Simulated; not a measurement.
The gradient vanishes at this geometry of CH4 (point group D4h).

```xyz
5

C      0.0000     0.0000     0.0000
H      1.0952     0.0000     0.0000
H      0.0000     1.0952     0.0000
H     -1.0952     0.0000     0.0000
H      0.0000    -1.0952     0.0000
```
Charge 0, spin multiplicity 1.

Q: Minimum or saddle, according to PBE/def2-TZVP, restricted as run?

A: Saddle of order 4, 4078i, 882i, 606i, 606i cm⁻¹. Vibrational wavenumbers (cm⁻¹): 4078i, 882i, 606i, 606i, 1256, 2929, 2966, 3284, 3284. The lowest imaginary mode moves mainly H2, H3, H4, H5. Stepping along it and relaxing lowers the energy by 126.8 kcal/mol: the bonds are kept, in a shape that is tetrahedral (that point against this one: sorted bond angles differing by up to 71°), and the point group is then Td (minimum). At the first point: the restricted determinant is a minimum in the mean-field stability check. An imaginary wavenumber this large for a bending motion usually points to a low-lying excited state that mixes with the ground state along the mode.
